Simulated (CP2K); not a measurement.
# C2H6Si (SMILES C[Si]C) at GFN1-xTB

Aim: the energy change on altering one bond length of C2H6Si at GFN1-xTB, from 2 runs. 

Program for the calculation: CP2K 2026.2.

1 further run of the same task is left out (set aside as unsound or not needed).

## 1. The structure to begin with

C2H6Si: 9 atoms, total charge 0, spin state singlet. SMILES: `C[Si]C`. Geometry: relaxed at PBE0-D4/def2-TZVP.

Bond lengths: C1–Si2 1.896 Å, Si2–C3 1.896 Å, C1–H4 1.102 Å, C1–H5 1.092 Å, C1–H6 1.095 Å, C3–H7 1.095 Å, C3–H8 1.092 Å, C3–H9 1.101 Å. Some angles: C1–Si2–C3 97.7°, Si2–C1–H4 105.3°, Si2–C1–H5 113.7°, Si2–C1–H6 114.1°, Si2–C3–H7 113.9°, Si2–C3–H8 113.7°, Si2–C3–H9 105.3°, H4–C1–H5 107.0°, H4–C1–H6 106.4°, H5–C1–H6 109.8°.

## 2. Energy and gradient at GFN1-xTB

The input, molecule.pdb:

```
HETATM    1 C    MOL A   1      -0.527   1.047  -0.805  1.00  0.00           C
HETATM    2 Si   MOL A   1       0.897  -0.200  -0.913  1.00  0.00          SI
HETATM    3 C    MOL A   1       0.602  -1.069   0.746  1.00  0.00           C
HETATM    4 H    MOL A   1      -1.431   0.480  -1.082  1.00  0.00           H
HETATM    5 H    MOL A   1      -0.440   1.875  -1.511  1.00  0.00           H
HETATM    6 H    MOL A   1      -0.704   1.437   0.203  1.00  0.00           H
HETATM    7 H    MOL A   1      -0.456  -1.193   1.001  1.00  0.00           H
HETATM    8 H    MOL A   1       1.118  -2.027   0.837  1.00  0.00           H
HETATM    9 H    MOL A   1       1.029  -0.397   1.507  1.00  0.00           H
END
```

The input, calc.inp:

```
&global
 project_name calc
 run_type ENERGY_FORCE
 print_level MEDIUM
&end global
&force_eval
 method Quickstep
 &dft
  &qs
   method XTB
   eps_default 1.0E-10
   &xtb
    gfn_type 1
    check_atomic_charges F
   &end xtb
  &end qs
  &poisson
   periodic NONE
   poisson_solver ANALYTIC
  &end poisson
  &scf
   scf_guess ATOMIC
   eps_scf 1.0E-06
   max_scf 50
   &ot
    minimizer DIIS
    preconditioner FULL_ALL
   &end ot
   &outer_scf
    eps_scf 1.0E-06
    max_scf 10
   &end outer_scf
  &end scf
  &print
   &moments
    periodic F
    reference COM
    max_moment 1
   &end moments
   &mo_cubes
    nlumo 5
    nhomo -1
    write_cube F
   &end mo_cubes
   &hirshfeld OFF
   &end hirshfeld
  &end print
 &end dft
 &subsys
  &cell
   abc 14.5 15.9 15
   periodic NONE
  &end cell
  &topology
   coord_file_name molecule.pdb
   coord_file_format PDB
   conn_file_format OFF
   &center_coordinates
   &end center_coordinates
  &end topology
 &end subsys
 &print
  &forces ON
  &end forces
 &end print
&end force_eval
```

The run is started by

```bash
$ OMP_NUM_THREADS=1 cp2k.psmp calc.inp > calc.out
```

Log:

```text
CP2K| version string:                                       CP2K version 2026.2
[...]
 GLOBAL| Method name                                                        CP2K
[...]
 GLOBAL| Run type                                                   ENERGY_FORCE
[...]
                             - Atoms:                                          9
[...]
                             - Spherical basis functions:                     29
[...]
 Number of electrons:                                                         18
[...]
     1 OT DIIS     0.15E+00    0.0     0.01608458        -9.2218494186 -9.22E+00
[...]
     7 OT DIIS     0.15E+00    0.0     0.00000063        -9.2261475348 -1.76E-10
  *** SCF run converged in     7 steps ***
[...]
 TB_DIPOLE| Moment [Debye]          0.51542900      -0.11359614      -0.53135445
 TB_DIPOLE| Derivative [a.u.]       0.00000000       0.00000000       0.00000000
[...]
 ENERGY| Total FORCE_EVAL ( QS ) energy [hartree]             -9.226147534759987
 FORCES| Atomic forces [hartree/bohr]
 FORCES|   Atom     x               y               z               |f|
 FORCES|      1 -8.04255807E-03  1.38825438E-04  6.38269825E-04   8.06903967E-03
 FORCES|      2  1.49069207E-02 -3.24094665E-03 -1.53135489E-02   2.16153834E-02
 FORCES|      3 -5.24364050E-04  1.17474079E-03  7.38248780E-03   7.49373737E-03
 FORCES|      4 -9.38176235E-04  4.07650570E-03  5.56451036E-06   4.18307355E-03
 FORCES|      5 -2.72063133E-03  2.47679051E-03  1.50627947E-03   3.97557592E-03
 FORCES|      6 -1.16583555E-03  3.75340170E-03 -1.67366445E-03   4.27180870E-03
 FORCES|      7  9.84543482E-04 -3.67578255E-03  1.99996572E-03   4.29890290E-03
 FORCES|      8 -1.92276587E-03 -1.27713025E-03  3.24492351E-03   3.98216259E-03
 FORCES|      9 -5.77133125E-04 -3.42640469E-03  2.20972247E-03   4.11779130E-03
 FORCES| Sum    -2.63786389E-16 -4.33680869E-17  4.25007252E-17
 FORCES| Total atomic force                                       2.70684986E-16
[...]
```

Run time: 0.6 s. Hardware: 1 thread of Arm Neoverse N1, shared host; peak memory 0.15 GiB.

## 3. The distorted shape at the same level

The input, molecule.pdb:

```
HETATM    1 C    MOL A   1      -1.043   2.005  -0.897  1.00  0.00           C
HETATM    2 Si   MOL A   1       0.381   0.758  -1.004  1.00  0.00          SI
HETATM    3 C    MOL A   1       0.086  -0.112   0.655  1.00  0.00           C
HETATM    4 H    MOL A   1      -1.947   1.438  -1.174  1.00  0.00           H
HETATM    5 H    MOL A   1      -0.956   2.832  -1.602  1.00  0.00           H
HETATM    6 H    MOL A   1      -1.220   2.394   0.111  1.00  0.00           H
HETATM    7 H    MOL A   1      -0.972  -0.236   0.910  1.00  0.00           H
HETATM    8 H    MOL A   1       1.118  -2.027   0.837  1.00  0.00           H
HETATM    9 H    MOL A   1       0.513   0.560   1.416  1.00  0.00           H
END
```

The input, run.inp:

```
&GLOBAL
 PROJECT_NAME run
 RUN_TYPE ENERGY_FORCE
 PRINT_LEVEL MEDIUM
&END GLOBAL

&FORCE_EVAL
 METHOD Quickstep
 &DFT
  &QS
   METHOD XTB
   EPS_DEFAULT 1.0E-10
   &XTB
    GFN_TYPE 1
    CHECK_ATOMIC_CHARGES F
   &END XTB
  &END QS
  &POISSON
   PERIODIC NONE
   POISSON_SOLVER ANALYTIC
  &END POISSON
  &SCF
   SCF_GUESS ATOMIC
   EPS_SCF 1.0E-06
   MAX_SCF 50
   &OT
    MINIMIZER DIIS
    PRECONDITIONER FULL_ALL
   &END OT
   &OUTER_SCF
    EPS_SCF 1.0E-06
    MAX_SCF 10
   &END OUTER_SCF
  &END SCF
  &PRINT
   &MOMENTS
    PERIODIC F
    REFERENCE COM
    MAX_MOMENT 1
   &END MOMENTS
   &MO_CUBES
    NLUMO 5
    NHOMO -1
    WRITE_CUBE F
   &END MO_CUBES
   &HIRSHFELD OFF
   &END HIRSHFELD
  &END PRINT
 &END DFT
 &SUBSYS
  &CELL
   ABC 15.1 16.9 15
   PERIODIC NONE
  &END CELL
  &TOPOLOGY
   COORD_FILE_NAME molecule.pdb
   COORD_FILE_FORMAT PDB
   CONN_FILE_FORMAT OFF
   &CENTER_COORDINATES
   &END CENTER_COORDINATES
  &END TOPOLOGY
 &END SUBSYS
 &PRINT
  &FORCES ON
  &END FORCES
 &END PRINT
&END FORCE_EVAL
```

The run is started by

```bash
$ OMP_NUM_THREADS=1 cp2k.psmp run.inp > run.out
```

Log:

```text
CP2K| version string:                                       CP2K version 2026.2
[...]
 GLOBAL| Method name                                                        CP2K
[...]
 GLOBAL| Run type                                                   ENERGY_FORCE
[...]
                             - Atoms:                                          9
[...]
                             - Spherical basis functions:                     29
[...]
 Number of electrons:                                                         18
[...]
     1 OT DIIS     0.15E+00    0.0     0.01577092        -9.0754172711 -9.08E+00
[...]
     9 OT DIIS     0.15E+00    0.0     0.00000053        -9.0787211946 -1.25E-10
  *** SCF run converged in     9 steps ***
[...]
 TB_DIPOLE| Moment [Debye]          0.09228151       0.70394531      -0.74108801
 TB_DIPOLE| Derivative [a.u.]       0.00000000       0.00000000       0.00000000
[...]
 ENERGY| Total FORCE_EVAL ( QS ) energy [hartree]             -9.078721194580272
 FORCES| Atomic forces [hartree/bohr]
 FORCES|   Atom     x               y               z               |f|
 FORCES|      1 -1.13783731E-02 -1.22204713E-03  4.73094257E-03   1.23831575E-02
 FORCES|      2  2.14035389E-02 -1.70189204E-02 -9.59401572E-03   2.89793075E-02
 FORCES|      3  1.15795135E-02 -1.71877110E-02  1.59499195E-03   2.07857292E-02
 FORCES|      4 -4.02581400E-04  3.95976645E-03  1.34630563E-04   3.98245496E-03
 FORCES|      5 -9.63559851E-04  2.12387262E-03  1.24218441E-03   2.64240508E-03
 FORCES|      6 -1.57330021E-03  4.12164998E-03 -1.70610918E-03   4.73012480E-03
 FORCES|      7  5.31527445E-03 -1.32865807E-02  4.15723531E-03   1.49019453E-02
 FORCES|      8 -2.78984944E-02  5.17605902E-02 -4.41994297E-03   5.89662665E-02
 FORCES|      9  3.91798215E-03 -1.32506201E-02  3.86008307E-03   1.43467682E-02
 FORCES| Sum     1.04950770E-16 -7.45931095E-17  1.61762964E-16
 FORCES| Total atomic force                                       2.06751186E-16
[...]
```

It took 0.62 s on 1 thread of Arm Neoverse N1, shared host; peak memory 0.15 GiB.

## 4. Results

At GFN1-xTB:

| quantity | value |
| --- | --- |
| first shape: total energy | -9.22615 Eh |
| first shape: dipole moment (from atomic charges alone) | 0.75 D |
| first shape: HOMO energy | -9.64 eV |
| first shape: dispersion energy | -6.42 kJ/mol |
| first shape: largest force on an atom | 1.112 eV/Å |
| distorted shape: total energy | -9.07872 Eh |
| distorted shape: dipole moment (from atomic charges alone) | 1.03 D |
| distorted shape: HOMO energy | -9.72 eV |
| distorted shape: dispersion energy | -6.99 kJ/mol |
| distorted shape: largest force on an atom | 3.032 eV/Å |
| energy change with the C3–H8 bond stretched from 1.092 to 2.183 Å | 4.012 eV |

What this shows: One bond (distorted shape) is far stretched, which a spin-restricted single reference describes badly. With the C3–H8 bond stretched from 1.092 to 2.183 Å the energy rises by 4.01 eV (387 kJ/mol). The first shape isn't relaxed at this level, so the change isn't measured from a minimum. A restricted reference can't describe the breaking bond well at this length. The largest force (first shape) is 1.11 eV/Å: the shape isn't a stationary point for this species at this level. The dipole (first shape) comes from point charges on the atoms alone, without atomic dipoles, so it is partial. The dipole (distorted shape) comes from point charges on the atoms alone, without atomic dipoles, so it is partial.
